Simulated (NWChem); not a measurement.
# SiH2 (SMILES [SiH2]): levels of theory compared

We compute a comparison of 6 runs (B3LYP/6-31G*, PBE0/def2-SVP, CCSD/pcseg-1, CCSD(T)/cc-pVDZ, CCSD(T)/pcseg-1) of SiH2. 

The results are computed with NWChem 7.3.0.

### Step 1. The system as given

SiH2: 3 atoms, total charge 0, spin state singlet. SMILES: `[SiH2]`. Geometry: relaxed at PBE0-D4/def2-TZVP.

Bond lengths: Si1–H2 1.525 Å, Si1–H3 1.525 Å. Angles: H2–Si1–H3 91.2°.

### Step 2. Energy and gradient at B3LYP/6-31G(d) (Cartesian functions) (run 1)

File run.py:

```python
from ase import Atoms
from ase.calculators.nwchem import NWChem

molecule = Atoms(['Si', 'H', 'H'], positions=[
    [-0.491200, 0.468600, -0.213600],
    [0.840300, 0.578600, 0.522500],
    [-0.349100, -1.047200, -0.308900],
])

calc = NWChem(
    label='calc',
    theory='dft',
    memory='2200 mb',
    basis='6-31G*',
    dft={'xc': 'b3lyp', 'mult': '1', 'grid': 'xfine', 'convergence': 'energy 1e-08', 'iterations': '100', 'mulliken': None, 'print': 'low'},
)
molecule.calc = calc

forces = molecule.get_forces()
e = molecule.get_potential_energy()
print(f"E = {e:.6f} eV")
print("forces (eV/A):")
for s, f in zip(molecule.symbols, forces):
    print(f"{s:2s} {f[0]:10.5f} {f[1]:10.5f} {f[2]:10.5f}")
```

Started as:

```console
$ export ASE_NWCHEM_COMMAND="nwchem PREFIX.nwi > PREFIX.nwo"
$ python run.py
```

The program printed:

```text
E = -7907.986016 eV
forces (eV/A):
Si   -0.07441    0.07055   -0.03240
H     0.06999    0.00926    0.03908
H     0.00442   -0.07981   -0.00668
```

The calculator wrote calc.nwi:

```
title "calc"

permanent_dir calc

scratch_dir calc

start calc

geometry units angstrom nocenter noautosym noautoz
  Si -4.9120000000000003e-01 4.6860000000000002e-01 -2.1360000000000001e-01
  H  8.4030000000000005e-01 5.7860000000000000e-01 5.2249999999999996e-01
  H  -3.4910000000000002e-01 -1.0471999999999999e+00 -3.0890000000000001e-01
end

memory 2200 mb

basis noprint
   * library 6-31G*
end

dft
  xc b3lyp
  mult 1
  grid xfine
  convergence energy 1e-08
  iterations 100
  mulliken
  print low
end

task dft gradient
```

calc.nwo:

```text
Northwest Computational Chemistry Package (NWChem) 7.3.0
             --------------------------------------------------------

           Job information
           ---------------

    nwchem branch   = 7.3.0
    use scalapack   = T
    input           = calc.nwi
    prefix          = calc.
    data base       = calc/calc.db
    status          = startup
    nproc           =        1

           Memory information
           ------------------

    heap     =     72089594 doubles =      550.0 Mbytes
    stack    =     72089599 doubles =      550.0 Mbytes
    global   =    144179200 doubles =     1100.0 Mbytes (distinct from heap & stack)
    total    =    288358393 doubles =     2200.0 Mbytes
    verify   = yes
    hardfail = no

[... 34 lines left out ...]
            Nuclear Dipole moment (a.u.)
[... 57 lines left out ...]
   convergence    iter        energy       DeltaE   RMS-Dens  Diis-err    time
[... 9 lines left out ...]
         Total DFT energy =     -290.613128229700
      One electron energy =     -421.730764631477
           Coulomb energy =      142.752788889611
    Exchange-Corr. energy =      -21.591399245560
 Nuclear repulsion energy =        9.956246757726
[... 15 lines left out ...]
     -------------------------------------------
      Total Density - Lowdin Population Analysis
     -------------------------------------------

    Atom       Charge   Shell Charges
 -----------   ------   -------------------------------------------------------
    1 Si  14    13.91   2.00  1.99  5.87  0.56  1.37  0.51  0.86  0.74
    2 H    1     1.05   0.51  0.54
    3 H    1     1.04   0.50  0.54

                         DFT ENERGY GRADIENTS

    atom               coordinates                        gradient
                 x          y          z           x          y          z
   1 Si     -0.928233   0.885526  -0.403645    0.001447  -0.001372   0.000630
   2 H       1.587937   1.093395   0.987382   -0.001361  -0.000180  -0.000760
   3 H      -0.659703  -1.978921  -0.583736   -0.000086   0.001552   0.000130

 Task  times  cpu:        3.2s     wall:        3.2s
 Total times  cpu:        3.2s     wall:        3.2s
```

It took 4.5 s on 1 thread of Intel Xeon Platinum 8488C (Sapphire Rapids), shared host; peak memory 0.12 GiB.

### Step 3. Energy and gradient at PBE0/def2-SVP (run 2)

File run.py:

```python
from ase import Atoms
from ase.calculators.nwchem import NWChem

molecule = Atoms(['Si', 'H', 'H'], positions=[
    [-0.491200, 0.468600, -0.213600],
    [0.840300, 0.578600, 0.522500],
    [-0.349100, -1.047200, -0.308900],
])

calc = NWChem(
    label='run',
    theory='dft',
    memory='2200 mb',
    basis='def2-SVP',
    basispar='spherical bse',
    dft={'xc': 'pbe0', 'mult': '1', 'grid': 'xfine', 'convergence': 'energy 1e-08', 'iterations': '100', 'mulliken': None, 'print': 'low'},
)
molecule.calc = calc

forces = molecule.get_forces()
print(f"energy = {molecule.get_potential_energy():.6f} eV")
print("forces (eV/A):")
for s, f in zip(molecule.symbols, forces):
    print(f"{s:2s} {f[0]:10.5f} {f[1]:10.5f} {f[2]:10.5f}")
```

Started as:

```console
$ export ASE_NWCHEM_COMMAND="nwchem PREFIX.nwi > PREFIX.nwo"
$ python run.py
```

The program printed:

```text
energy = -7901.783980 eV
forces (eV/A):
Si   -0.12141    0.11539   -0.05286
H     0.11421    0.01517    0.06376
H     0.00720   -0.13056   -0.01095
```

The calculator wrote run.nwi:

```
title "run"

permanent_dir run

scratch_dir run

start run

geometry units angstrom nocenter noautosym noautoz
  Si -4.9120000000000003e-01 4.6860000000000002e-01 -2.1360000000000001e-01
  H  8.4030000000000005e-01 5.7860000000000000e-01 5.2249999999999996e-01
  H  -3.4910000000000002e-01 -1.0471999999999999e+00 -3.0890000000000001e-01
end

memory 2200 mb

basis spherical bse noprint
   * library def2-SVP
end

dft
  xc pbe0
  mult 1
  grid xfine
  convergence energy 1e-08
  iterations 100
  mulliken
  print low
end

task dft gradient
```

run.nwo:

```text
Northwest Computational Chemistry Package (NWChem) 7.3.0
             --------------------------------------------------------

           Job information
           ---------------

    nwchem branch   = 7.3.0
    use scalapack   = T
    input           = run.nwi
    prefix          = run.
    data base       = run/run.db
    status          = startup
    nproc           =        1

           Memory information
           ------------------

    heap     =     72089594 doubles =      550.0 Mbytes
    stack    =     72089599 doubles =      550.0 Mbytes
    global   =    144179200 doubles =     1100.0 Mbytes (distinct from heap & stack)
    total    =    288358393 doubles =     2200.0 Mbytes
    verify   = yes
    hardfail = no

[... 34 lines left out ...]
            Nuclear Dipole moment (a.u.)
[... 57 lines left out ...]
   convergence    iter        energy       DeltaE   RMS-Dens  Diis-err    time
[... 9 lines left out ...]
         Total DFT energy =     -290.385207621059
      One electron energy =     -421.631867953427
           Coulomb energy =      142.726583489840
    Exchange-Corr. energy =      -21.436169915199
 Nuclear repulsion energy =        9.956246757726
[... 15 lines left out ...]
     -------------------------------------------
      Total Density - Lowdin Population Analysis
     -------------------------------------------

    Atom       Charge   Shell Charges
 -----------   ------   -------------------------------------------------------
    1 Si  14    13.78   2.00  1.96  0.99  0.64  5.80  1.07  1.21  0.11
    2 H    1     1.11   0.64  0.44  0.03
    3 H    1     1.11   0.64  0.44  0.03

                         DFT ENERGY GRADIENTS

    atom               coordinates                        gradient
                 x          y          z           x          y          z
   1 Si     -0.928233   0.885526  -0.403645    0.002361  -0.002244   0.001028
   2 H       1.587937   1.093395   0.987382   -0.002221  -0.000295  -0.001240
   3 H      -0.659703  -1.978921  -0.583736   -0.000140   0.002539   0.000213

 Task  times  cpu:        2.1s     wall:        2.1s
 Total times  cpu:        2.1s     wall:        2.1s
```

Wall time 3.3 s (1 thread of Intel Xeon Platinum 8488C (Sapphire Rapids), shared host); peak memory 0.12 GiB.

### Step 4. Energy and forces at B3LYP/6-31G(d) (spherical functions) (run 3)

File run.py:

```python
from ase import Atoms
from ase.calculators.nwchem import NWChem

atoms = Atoms(['Si', 'H', 'H'], positions=[
    [-0.491200, 0.468600, -0.213600],
    [0.840300, 0.578600, 0.522500],
    [-0.349100, -1.047200, -0.308900],
])

calc = NWChem(
    label='h2si',
    theory='dft',
    memory='2200 mb',
    basis='6-31G*',
    basispar='spherical bse',
    dft={'xc': 'b3lyp', 'mult': '1', 'grid': 'xfine', 'convergence': 'energy 1e-08', 'iterations': '100', 'mulliken': None},
)
atoms.calc = calc

forces = atoms.get_forces()
e = atoms.get_potential_energy()
print(f"E = {e:.6f} eV")
print("forces (eV/A):")
for s, f in zip(atoms.symbols, forces):
    print(f"{s:2s} {f[0]:10.5f} {f[1]:10.5f} {f[2]:10.5f}")
print("dipole (e A):", atoms.get_dipole_moment().round(4))
```

Started as:

```console
$ export ASE_NWCHEM_COMMAND="nwchem PREFIX.nwi > PREFIX.nwo"
$ python run.py
```

The program printed:

```text
E = -7907.937550 eV
forces (eV/A):
Si   -0.07112    0.06741   -0.03096
H     0.06711    0.00915    0.03749
H     0.00401   -0.07657   -0.00653
dipole (e A): [ 0.0644 -0.0614  0.028 ]
```

The calculator wrote h2si.nwi:

```
title "h2si"

permanent_dir h2si

scratch_dir h2si

start h2si

geometry units angstrom nocenter noautosym noautoz
  Si -4.9120000000000003e-01 4.6860000000000002e-01 -2.1360000000000001e-01
  H  8.4030000000000005e-01 5.7860000000000000e-01 5.2249999999999996e-01
  H  -3.4910000000000002e-01 -1.0471999999999999e+00 -3.0890000000000001e-01
end

memory 2200 mb

basis spherical bse noprint
   * library 6-31G*
end

dft
  xc b3lyp
  mult 1
  grid xfine
  convergence energy 1e-08
  iterations 100
  mulliken
end

task dft gradient
```

h2si.nwo:

```text
Northwest Computational Chemistry Package (NWChem) 7.3.0
             --------------------------------------------------------

           Job information
           ---------------

    nwchem branch   = 7.3.0
    use scalapack   = T
    input           = h2si.nwi
    prefix          = h2si.
    data base       = h2si/h2si.db
    status          = startup
    nproc           =        1

           Memory information
           ------------------

    heap     =     72089594 doubles =      550.0 Mbytes
    stack    =     72089599 doubles =      550.0 Mbytes
    global   =    144179200 doubles =     1100.0 Mbytes (distinct from heap & stack)
    total    =    288358393 doubles =     2200.0 Mbytes
    verify   = yes
    hardfail = no

[... 85 lines left out ...]
  convergence criterion.
[... 39 lines left out ...]
          Spatial weights used:  Erf1
[... 31 lines left out ...]
 Total energy =    -289.767346
[... 41 lines left out ...]
         Total DFT energy =     -290.611347141590
[... 3 lines left out ...]
 Nuclear repulsion energy =        9.956246757726
[... 231 lines left out ...]
          Convergence on gradient requested:  5.00D-04
[... 26 lines left out ...]
          total energy or number of iterations.
[... 21 lines left out ...]
                                       h2si

  charge          =   0.00
  wavefunction    = closed shell

                         DFT ENERGY GRADIENTS

    atom               coordinates                        gradient
                 x          y          z           x          y          z
   1 Si     -0.928233   0.885526  -0.403645    0.001383  -0.001311   0.000602
   2 H       1.587937   1.093395   0.987382   -0.001305  -0.000178  -0.000729
   3 H      -0.659703  -1.978921  -0.583736   -0.000078   0.001489   0.000127

                 ----------------------------------------
                 |  Time  |  1-e(secs)   |  2-e(secs)   |
                 ----------------------------------------
                 |  CPU   |       0.00   |       0.06   |
                 ----------------------------------------
                 |  WALL  |       0.00   |       0.06   |
                 ----------------------------------------

 Task  times  cpu:        2.1s     wall:        2.1s
 Total times  cpu:        2.1s     wall:        2.1s
```

Wall time 3.3 s (1 thread of Intel Xeon Platinum 8488C (Sapphire Rapids), shared host); peak memory 0.12 GiB.

Runs 4 to 5 aren't shown in full; the table further down has their settings and results.

### Step 5. The energy at CCSD(T)/pcseg-1 (run 6)

File calc.nw:

```
start calc
memory stack 880 mb heap 220 mb global 1100 mb

geometry units angstrom noautosym nocenter noautoz
Si    -0.491200     0.468600    -0.213600
H      0.840300     0.578600     0.522500
H     -0.349100    -1.047200    -0.308900
end

basis spherical bse
* library pcseg-1
end

scf
thresh 1e-08
maxiter 80
end

ccsd
freeze core 5
maxiter 60
end

task ccsd(t)
```

Started as:

```console
$ nwchem calc.nw > calc.out
```

The program printed:

```text
[...]
  functions       =    28
[...]
  wavefunction    = RHF
[...]
         Total SCF energy =   -289.993416909700
      One-electron energy =   -421.619562572069
      Two-electron energy =    121.669898904642
 Nuclear repulsion energy =      9.956246757726
        Time for solution =      0.5s
[...]
 Total MP2 energy:           -290.073364228839807
[...]
             energy      energy      error      ampl     ampl      Block
                                                time     time      time
[...]
 Total CCSD energy:           -290.098987740356904
[...]
 Total CCSD+T(CCSD) energy:           -290.100942442457040
[...]
 Total CCSD(T) energy:                -290.100898677448640
[...]
```

Run time: 2.2 s. Hardware: 1 thread of Intel Xeon Platinum 8488C (Sapphire Rapids), shared host; peak memory 0.099 GiB.

### Step 6. All runs side by side

```csv
run,level,Cartesian functions,task,energy (Eh),wall time
1,B3LYP/6-31G* (Cartesian functions),yes,gradient,-290.613128,4.5 s
2,PBE0/def2-SVP,no,gradient,-290.385208,3.3 s
3,B3LYP/6-31G* (spherical functions),no,gradient,-290.611347,3.3 s
4,CCSD/pcseg-1,no,energy,-290.098988,2.1 s
5,CCSD(T)/cc-pVDZ,no,energy,-290.137421,6 s
6,CCSD(T)/pcseg-1,no,energy,-290.100899,2.2 s
```

### Step 7. Summary of results

| quantity | value |
| --- | --- |
| run 6: total energy | -290.10090 Eh |
| run 6: HOMO energy (Hartree–Fock orbitals) | -9.22 eV |
| run 6: LUMO energy (Hartree–Fock orbitals) | 0.04 eV |
| run 6: HOMO–LUMO gap (Hartree–Fock orbitals) | 9.26 eV |
| run 6: correlation energy (5 core orbitals frozen) | -107.5 mEh |
| run 6: (T) correction | -1.91 mEh |

In words: Totals of different functionals can't be ranked against each other. All runs together took 21 s, the longest 6 s.
